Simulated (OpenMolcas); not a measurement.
# A workflow on H2O+ (SMILES [OH2+])

Wanted: a series of 9 runs (ROHF/6-31G, CASSCF(7,6)/6-31G, CASPT2(7,6)/6-31G, CASPT2[IPEA 0](7,6)/6-31G, SC-NEVPT2(7,6)/6-31G, PC-NEVPT2(7,6)/6-31G, MC-PDFT[tPBE](7,6)/6-31G, MRCI(7,6)/6-31G, and more) of H2O+. 

Program for the calculation: OpenMolcas 26.06.

### 1 The structure to begin with

The species is H2O+ (3 atoms), meant as a doublet with charge +1. As SMILES, `[OH2+]`. The O1–H3 distance was set to 2.009 Å, away from the relaxed value. At this shape a bond of the SMILES string is far longer than usual.

Bond lengths: O1–H2 1.005 Å.

### 2 The energy at ROHF/6-31G (run 1)

Contents of step1.inp:

```
* H2O Hartree-Fock

&GATEWAY
 BasLib=$CurrDir
 BasisSet
 O.6-31G....
 O1 -0.283170 1.169523 -0.018460 angstrom
 End of Basis
 BasisSet
 H.6-31G....
 H2 0.464580 1.657393 0.441870 angstrom
 H3 -0.232290 -0.828700 -0.220940 angstrom
 End of Basis

&SEWARD

&SCF
 UHF
 Charge=1
 Spin=2
 PrOrbitals=1 1

&RASSCF
 FileOrb=$Project.UnaOrb
 Spin=2
 Nactel=1 0 0
 Inactive=4
 Ras2=1
 OutOrbitals=Canonical
 OrbListing=Nothing
```

The basis set 6-31G is read from a file made from the Basis Set Exchange's data (not shown).

The run is started by

```sh
export MOLCAS_MEM=1860
pymolcas step1.inp > step1.log
```

Output:

```text
--- Start Module: gateway ---
[...]
--- Stop Module: gateway /rc=_RC_ALL_IS_WELL_ ---
[...]
      Basis functions           13
[...]
--- Start Module: scf ---
[...]
       Convergence after  21 Iterations
[...]
::    Total SCF energy                                -75.4615491658
[...]
      Total spin, S                                     0.8052263567
[...]
--- Stop Module: scf /rc=_RC_ALL_IS_WELL_ ---
[...]
--- Start Module: rasscf ---
[...]
      Number of active orbitals                  1
[...]
      Spin quantum number                      0.5
[...]
      Active orbitals                            1
[...]
      Number of CSFs                             1
[...]
      Number of root(s) required                 1
[...]
      Convergence after 12 iterations
[...]
      printout of CI-coefficients larger than  0.05 for root  1
      energy=     -75.437999
      conf/sym  1     Coeff  Weight
             1  u   1.00000 1.00000
      Natural orbitals and occupation numbers for root  1
      sym 1:   1.000000
      ************************************************************************************************************************
      *                                                    Final results                                                     *
[...]
::    RASSCF root number  1 Total energy:    -75.43799857
[...]
      Total electronic charge=    9.000000
      Total            charge=    1.000000
[...]
      Dipole Moment (debye):
      Origin of the operator (angstrom)=   -0.2385    1.0850   -0.0040
                   X=  1.9656E+00               Y= -5.7968E+00               Z=  3.9528E-01           Total=  6.1337E+00
      Center of Charge (angstrom)
[...]
--- Stop Module: rasscf /rc=_RC_ALL_IS_WELL_ ---
[...]
```

It took 7.2 s on 1 thread of AMD EPYC 7R43 (Zen 3), shared host; peak memory 0.37 GiB.

### 3 The energy at CASSCF(7,6)/6-31G (run 2)

Contents of step2.input:

```
* H2O CASSCF

&GATEWAY
  BasLib = $CurrDir
  BasisSet
  O.6-31G....
  O1 -0.283170 1.169523 -0.018460 angstrom
  End of Basis
  BasisSet
  H.6-31G....
  H2 0.464580 1.657393 0.441870 angstrom
  H3 -0.232290 -0.828700 -0.220940 angstrom
  End of Basis

&SEWARD

&RASSCF
  FileOrb = $CurrDir/step1.RasOrb
  Spin = 2
  Nactel = 7 0 0
  Inactive = 1
  Ras2 = 6
  OrbListing = Nothing
  OrbAppear = Compact
```

The basis set 6-31G is read from a file made from the Basis Set Exchange's data (not shown).

The run is started by

```sh
export MOLCAS_MEM=1860
pymolcas step2.input > step2.log
```

Output:

```text
--- Start Module: gateway ---
[...]
--- Stop Module: gateway /rc=_RC_ALL_IS_WELL_ ---
--- Start Module: seward ---
[...]
      Basis functions           13
--- Stop Module: seward /rc=_RC_ALL_IS_WELL_ ---
[...]
--- Start Module: rasscf ---
[...]
      Number of active orbitals                  6
[...]
      Spin quantum number                      0.5
[...]
      Active orbitals                            6
[...]
      Number of CSFs                           210
[...]
      Number of root(s) required                 1
[...]
      Convergence after 12 iterations
[...]
      printout of CI-coefficients larger than  0.05 for root  1
      energy=     -75.513502
      conf/sym  111111     Coeff  Weight
             1  222u00  -0.94705 0.89690
             5  22udu0  -0.13855 0.01920
             6  22uud0  -0.08319 0.00692
            32  220u20  -0.24040 0.05779
            44  2uduud   0.05321 0.00283
            61  202u02  -0.09509 0.00904
      Natural orbitals and occupation numbers for root  1
      sym 1:   1.998910   1.971366   1.849022   1.000000   0.151222   0.029479
      ************************************************************************************************************************
      *                                                    Final results                                                     *
[...]
::    RASSCF root number  1 Total energy:    -75.51350239
[...]
      Total electronic charge=    9.000000
      Total            charge=    1.000000
[...]
      Dipole Moment (debye):
      Origin of the operator (angstrom)=   -0.2385    1.0850   -0.0040
                   X=  1.8607E+00               Y= -2.9696E+00               Z=  6.6400E-01           Total=  3.5668E+00
      Center of Charge (angstrom)
[...]
--- Stop Module: rasscf /rc=_RC_ALL_IS_WELL_ ---
[...]
```

It took 5.7 s on 1 thread of AMD EPYC 7R43 (Zen 3), shared host; peak memory 0.36 GiB.

Runs 3 to 4 aren't shown in full; the table further down has their settings and results.

### 4 The energy at SC-NEVPT2(7,6)/6-31G (run 5)

Contents of step5.inp:

```
* H2O NEVPT2

&GATEWAY
  BASLIB
  $CurrDir
  BASISSET
  O.6-31G....
  O1 -0.283170 1.169523 -0.018460 angstrom
  End of Basis
  BASISSET
  H.6-31G....
  H2 0.464580 1.657393 0.441870 angstrom
  H3 -0.232290 -0.828700 -0.220940 angstrom
  End of Basis

&SEWARD

&RASSCF
  FILEORB
  $CurrDir/step2.RasOrb
  SPIN
  2
  NACTEL
  7 0 0
  INACTIVE
  1
  RAS2
  6
  ORBLISTING
  Nothing
  ORBAPPEAR
  Compact

&CASPT2
  SC-NEVPT2
  FROZEN
  1
```

The basis set 6-31G is read from a file made from the Basis Set Exchange's data (not shown).

The run is started by

```sh
export MOLCAS_MEM=1860
pymolcas step5.inp > step5.log
```

Output:

```text
--- Start Module: gateway ---
[...]
      Basis functions           13
[...]
--- Start Module: rasscf ---
[...]
      Number of active orbitals                  6
[...]
      Spin quantum number                      0.5
[...]
      Active orbitals                            6
[...]
      Number of CSFs                           210
[...]
      Number of root(s) required                 1
[...]
      Convergence after  5 iterations
[...]
      printout of CI-coefficients larger than  0.05 for root  1
      energy=     -75.513502
      conf/sym  111111     Coeff  Weight
             1  222u00  -0.94707 0.89693
             5  22udu0  -0.13851 0.01919
             6  22uud0  -0.08317 0.00692
            32  220u20  -0.24036 0.05777
            44  2uduud   0.05322 0.00283
            61  202u02  -0.09509 0.00904
      Natural orbitals and occupation numbers for root  1
      sym 1:   1.998910   1.971367   1.849077   1.000000   0.151168   0.029478
      ************************************************************************************************************************
      *                                                    Final results                                                     *
[...]
::    RASSCF root number  1 Total energy:    -75.51350239
[...]
      Total electronic charge=    9.000000
      Total            charge=    1.000000
[...]
      Dipole Moment (debye):
      Origin of the operator (angstrom)=   -0.2385    1.0850   -0.0040
                   X=  1.8608E+00               Y= -2.9705E+00               Z=  6.6392E-01           Total=  3.5675E+00
      Center of Charge (angstrom)
[...]
      E2 (Variational):          -0.0458562426
[...]
      E2 (Variational):          -0.0435274024
      Total energy:             -75.5570297909
[...]
      Reference weight:           0.98812
[...]
::    SC-NEVPT2 Root  1     Total energy:    -75.55702979
[...]
```

Run time: 5.1 s. Hardware: 1 thread of AMD EPYC 7R43 (Zen 3), shared host; peak memory 0.37 GiB.

Runs 6 to 8 aren't shown in full; the table further down has their settings and results.

### 5 A single-point energy at MRACPF(7,6)/6-31G (run 9)

Contents of step9.inp:

```
* H2O MR-ACPF

&GATEWAY
  BasLib=$CurrDir
  BasisSet
  O.6-31G....
  O1 -0.283170 1.169523 -0.018460 angstrom
  End of Basis
  BasisSet
  H.6-31G....
  H2 0.464580 1.657393 0.441870 angstrom
  H3 -0.232290 -0.828700 -0.220940 angstrom
  End of Basis

&SEWARD

&RASSCF
  FileOrb=$CurrDir/step2.RasOrb
  Spin=2
  Nactel=7 0 0
  Inactive=1
  Ras2=6
  OrbListing=Nothing
  OrbAppear=Compact

&MOTRA
  LumOrb
  Frozen=1

&GUGA
  Electrons=7
  Spin=2
  Inactive=0
  Active=6
  CIAll=1

&MRCI
  ACPF
```

The basis set 6-31G is read from a file made from the Basis Set Exchange's data (not shown).

The run is started by

```sh
export MOLCAS_MEM=1860
pymolcas step9.inp > step9.log
```

Output:

```text
[...]
      Basis functions           13
[...]
      Number of active orbitals                  6
[...]
      Spin quantum number                      0.5
[...]
      Active orbitals                            6
[...]
      Number of CSFs                           210
[...]
      Number of root(s) required                 1
[...]
      Convergence after  5 iterations
[...]
      printout of CI-coefficients larger than  0.05 for root  1
      energy=     -75.513502
      conf/sym  111111     Coeff  Weight
             1  222u00  -0.94707 0.89693
             5  22udu0  -0.13851 0.01919
             6  22uud0  -0.08317 0.00692
            32  220u20  -0.24036 0.05777
            44  2uduud   0.05322 0.00283
            61  202u02  -0.09509 0.00904
      Natural orbitals and occupation numbers for root  1
      sym 1:   1.998910   1.971367   1.849077   1.000000   0.151168   0.029478
      ************************************************************************************************************************
      *                                                    Final results                                                     *
[...]
::    RASSCF root number  1 Total energy:    -75.51350239
[...]
      Dipole Moment (debye):
      Origin of the operator (angstrom)=   -0.2385    1.0850   -0.0040
                   X=  1.8608E+00               Y= -2.9705E+00               Z=  6.6392E-01           Total=  3.5675E+00
      Center of Charge (angstrom)
[...]
       USE THE DEFAULT ACPF G-VALUE GFAC=  0.28571428571428570
[...]
    MR ACPF CALCULATION.
[...]
            REFERENCE CI ENERGY:   -75.51350239
[...]
        ACPF CORRELATION ENERGY:    -0.05398564
                    ACPF ENERGY:   -75.56748803
[...]
      Total electronic charge=    9.000000
      Total            charge=    1.000000
[...]
  ACPF State   1     Total energy:    -75.56748803
[...]
```

Run time: 6 s. Hardware: 1 thread of AMD EPYC 7R43 (Zen 3), shared host; peak memory 0.36 GiB.

### 6 All runs side by side

```csv
run,level,active rule,inactive,energy (Eh),wall time
1,ROHF/6-31G,–,–,-75.437999,7.2 s
2,"CASSCF(7,6)/6-31G",full valence,1,-75.513502,5.7 s
3,"CASPT2(7,6)/6-31G",full valence,1,-75.560727,5.4 s
4,"CASPT2[IPEA 0](7,6)/6-31G",full valence,1,-75.561918,4.5 s
5,"SC-NEVPT2(7,6)/6-31G",full valence,1,-75.557030,5.1 s
6,"PC-NEVPT2(7,6)/6-31G",full valence,1,-75.559359,5.1 s
7,"MC-PDFT[tPBE](7,6)/6-31G",full valence,1,-75.729179,5.1 s
8,"MRCI(7,6)/6-31G",full valence,1,-75.566736,6 s
9,"MRACPF(7,6)/6-31G",full valence,1,-75.567488,6 s
```

### 7 What came out

| quantity | value |
| --- | --- |
| run 9, MRACPF(7,6)/6-31G: total energy | -75.56749 Eh |

What this shows: Below the ROHF energy at the same shape and in the same basis (6-31G): CASSCF(7,6) -75.5 mEh; CASPT2(7,6) -122.7 mEh; CASPT2[IPEA 0](7,6) -123.9 mEh; SC-NEVPT2(7,6) -119.0 mEh; PC-NEVPT2(7,6) -121.4 mEh; MRCI(7,6) -128.7 mEh. Active-space methods hold only the correlation inside their space unless a perturbation or CI step follows. All runs together took 50 s, the longest 7.2 s.
